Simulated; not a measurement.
LuBrO:
```yaml
crystal:
  lattice:
    - [3.75757, 0.00000, 0.00000]
    - [0.00000, 3.75757, 0.00000]
    - [0.00000, 0.00000, 8.29155]
  atoms:
    - { symbol: Lu, position: [0.00000, 0.50000, 0.36529] }
    - { symbol: Lu, position: [0.50000, 0.00000, 0.63471] }
    - { symbol: Br, position: [0.50000, 0.00000, 0.16734] }
    - { symbol: Br, position: [0.00000, 0.50000, 0.83266] }
    - { symbol: O, position: [0.00000, 0.00000, 0.50000] }
    - { symbol: O, position: [0.50000, 0.50000, 0.50000] }
```

Cartesian axes are those of the cell as given.

### Question
Give the high-frequency dielectric tensor and the Born effective charge tensors of the independent atoms from DFPT, plane-wave PAW PBE+D3(BJ).

### Answer

ε∞:
```
4.57  0.00  0.00
0.00  4.57  0.00
0.00  0.00  3.86
```
Z* of atom 1 (Lu), rows: field, columns: displacement, in e:
```
4.23  0.00  0.00
0.00  4.23  0.00
0.00  0.00  2.82
```
Z* of atom 3 (Br), rows: field, columns: displacement, in e:
```
-1.46   0.00   0.00
 0.00  -1.46   0.00
 0.00   0.00  -0.87
```
Z* of atom 5 (O), rows: field, columns: displacement, in e:
```
-2.77   0.00   0.00
 0.00  -2.77   0.00
 0.00   0.00  -1.95
```

Static charges for comparison (Bader): Lu1 +2.09, Br3 -0.74, O5 -1.35 e. Born charges measure polarisation by displacement and can exceed these by far.

Space group P4/nmm. A phase with this formula and space group has been measured at room temperature (as given in COD 2214421: Acta Crystallographica Section E 63, i156 (2007)). Symmetry was held in the PBE+D3(BJ) relaxation; its stability against distortions is not shown here. Scalar-relativistic: spin–orbit coupling is off unless named, which matters more the heavier the elements.

Potentials: the later of the program's two PAW sets.
